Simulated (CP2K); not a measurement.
# O3 (ozone): GFN1-xTB

What is the energy change on altering one bond length of O3 (ozone) at GFN1-xTB? 

Program for the calculation: CP2K 2026.2.

19 further runs of the same task are left out: 15 that didn't finish, 4 set aside as unsound or not needed.

## Step 1: The molecule

O3: 3 atoms, total charge 0, spin state singlet. As SMILES, `O=[O+][O-]`. Geometry: relaxed at PBE0-D4/def2-TZVP.

Bond lengths: O1–O2 1.238 Å, O2–O3 1.239 Å. Angles: O1–O2–O3 118.4°.

## Step 2: A single-point energy at GFN1-xTB

File molecule.pdb:

```
HETATM    1 O    MOL A   1       0.849  -0.536   0.410  1.00  0.00           O
HETATM    2 O    MOL A   1      -0.229  -0.318  -0.159  1.00  0.00           O
HETATM    3 O    MOL A   1      -0.620   0.854  -0.250  1.00  0.00           O
END
```

File job.inp:

```
&GLOBAL
 PROJECT_NAME job
 RUN_TYPE ENERGY
 PRINT_LEVEL MEDIUM
&END GLOBAL
&FORCE_EVAL
 METHOD Quickstep
 &DFT
  &QS
   METHOD XTB
   EPS_DEFAULT 1.0E-10
   &XTB
    GFN_TYPE 1
    CHECK_ATOMIC_CHARGES F
   &END XTB
  &END QS
  ! isolated system
  &POISSON
   PERIODIC NONE
   POISSON_SOLVER ANALYTIC
  &END POISSON
  &SCF
   SCF_GUESS ATOMIC
   EPS_SCF 1.0E-07
   MAX_SCF 150
   &DIAGONALIZATION
    ALGORITHM STANDARD
   &END DIAGONALIZATION
   &MIXING
    METHOD BROYDEN_MIXING
    ALPHA 0.3
    NBUFFER 8
   &END MIXING
  &END SCF
  &PRINT
   &MOMENTS
    PERIODIC F
    REFERENCE COM
    MAX_MOMENT 1
   &END MOMENTS
   &MO ON
    ENERGIES T
    OCCUPATION_NUMBERS T
    NDIGITS 6
    &EACH
     QS_SCF 0
    &END EACH
    ADD_LAST NUMERIC
   &END MO
   &HIRSHFELD OFF
   &END HIRSHFELD
  &END PRINT
 &END DFT
 &SUBSYS
  ! vacuum box
  &CELL
   ABC 17.5 17.4 16.7
   PERIODIC NONE
  &END CELL
  &TOPOLOGY
   COORD_FILE_NAME molecule.pdb
   COORD_FILE_FORMAT PDB
   CONN_FILE_FORMAT OFF
   &CENTER_COORDINATES
   &END CENTER_COORDINATES
  &END TOPOLOGY
 &END SUBSYS
&END FORCE_EVAL
```

Launch:

```
OMP_NUM_THREADS=1 cp2k.psmp -i job.inp > job.out 2>&1
```

The program printed:

```text
CP2K| version string:                                       CP2K version 2026.2
[...]
 GLOBAL| Method name                                                        CP2K
[...]
 GLOBAL| Run type                                                         ENERGY
[...]
                             - Atoms:                                          3
[...]
                             - Spherical basis functions:                     12
[...]
 Number of electrons:                                                         18
[...]
     1 NoMix/Diag. 0.30E+00    0.0     0.73345217       -13.6352101670 -1.36E+01
[...]
    16 Broy./Diag. 0.30E+00    0.0     0.00000002       -13.7523535241 -2.72E-08
  *** SCF run converged in    16 steps ***
[...]
 TB_DIPOLE| Moment [Debye]         -0.59434852      -0.82862840      -0.41388224
 TB_DIPOLE| Derivative [a.u.]       0.00000000       0.00000000       0.00000000
[...]
 ENERGY| Total FORCE_EVAL ( QS ) energy [hartree]            -13.752353524078671
[...]
```

Wall time 0.36 s (1 thread of Arm Neoverse V1, shared host).

## Step 3: The distorted shape, same level

File molecule.pdb:

```
HETATM    1 O    MOL A   1       1.318  -1.941   0.518  1.00  0.00           O
HETATM    2 O    MOL A   1       0.240  -1.723  -0.051  1.00  0.00           O
HETATM    3 O    MOL A   1      -0.620   0.854  -0.250  1.00  0.00           O
END
```

File qs.inp:

```
&GLOBAL
    PROJECT_NAME qs
    RUN_TYPE ENERGY
    PRINT_LEVEL MEDIUM
&END GLOBAL

&FORCE_EVAL
    METHOD Quickstep
    &DFT
        &QS
            METHOD XTB
            EPS_DEFAULT 1.0E-10
            &XTB
                GFN_TYPE 1
                CHECK_ATOMIC_CHARGES F
            &END XTB
        &END QS
        &POISSON
            PERIODIC NONE
            POISSON_SOLVER ANALYTIC
        &END POISSON
        &SCF
            SCF_GUESS ATOMIC
            EPS_SCF 1.0E-07
            MAX_SCF 150
            &DIAGONALIZATION
                ALGORITHM STANDARD
            &END DIAGONALIZATION
            &MIXING
                METHOD BROYDEN_MIXING
                ALPHA 0.3
                NBUFFER 8
            &END MIXING
        &END SCF
        &PRINT
            &MOMENTS
                PERIODIC F
                REFERENCE COM
                MAX_MOMENT 1
            &END MOMENTS
            &MO ON
                ENERGIES T
                OCCUPATION_NUMBERS T
                NDIGITS 6
                &EACH
                    QS_SCF 0
                &END EACH
                ADD_LAST NUMERIC
            &END MO
            &HIRSHFELD OFF
            &END HIRSHFELD
        &END PRINT
    &END DFT
    &SUBSYS
        &CELL
            ABC 17.9 18.8 16.8
            PERIODIC NONE
        &END CELL
        &TOPOLOGY
            COORD_FILE_NAME molecule.pdb
            COORD_FILE_FORMAT PDB
            CONN_FILE_FORMAT OFF
            &CENTER_COORDINATES
            &END CENTER_COORDINATES
        &END TOPOLOGY
    &END SUBSYS
&END FORCE_EVAL
```

Launch:

```
OMP_NUM_THREADS=1 cp2k.psmp qs.inp > qs.out
```

The program printed:

```text
CP2K| version string:                                       CP2K version 2026.2
[...]
 GLOBAL| Method name                                                        CP2K
[...]
 GLOBAL| Run type                                                         ENERGY
[...]
                             - Atoms:                                          3
[...]
                             - Spherical basis functions:                     12
[...]
 Number of electrons:                                                         18
[...]
     1 NoMix/Diag. 0.30E+00    0.0     1.99980957       -12.2493084730 -1.22E+01
[...]
   132 Broy./Diag. 0.30E+00    0.0     0.00000006       -13.4955649551  1.20E-07
  *** SCF run converged in   132 steps ***
[...]
 TB_DIPOLE| Moment [Debye]          1.13783616      -2.34346267       0.37638558
 TB_DIPOLE| Derivative [a.u.]       0.00000000       0.00000000       0.00000000
[...]
 ENERGY| Total FORCE_EVAL ( QS ) energy [hartree]            -13.495564955103900
[...]
```

It took 0.4 s on 1 thread of Arm Neoverse V1, shared host.

## Step 4: Results

Level: GFN1-xTB.

| quantity | value |
| --- | --- |
| first shape: total energy | -13.75235 Eh |
| first shape: dipole moment (from atomic charges alone) | 1.10 D |
| first shape: HOMO energy | -15.28 eV |
| first shape: dispersion energy | -0.73 kJ/mol |
| distorted shape: total energy | -13.49556 Eh |
| distorted shape: dipole moment (from atomic charges alone) | 2.63 D |
| distorted shape: HOMO energy | -15.71 eV |
| distorted shape: dispersion energy | -0.75 kJ/mol |
| energy change with the O2–O3 bond stretched from 1.239 to 2.724 Å | 6.988 eV |

**Reading.** One bond (distorted shape) is far stretched, which a spin-restricted single reference describes badly. With the O2–O3 bond stretched from 1.239 to 2.724 Å the energy rises by 6.99 eV (674 kJ/mol). The first shape isn't relaxed at this level, so the change isn't measured from a minimum. A restricted reference can't describe the breaking bond well at this length. The dipole (first shape) comes from point charges on the atoms alone, without atomic dipoles, so it is partial. The dipole (distorted shape) comes from point charges on the atoms alone, without atomic dipoles, so it is partial.
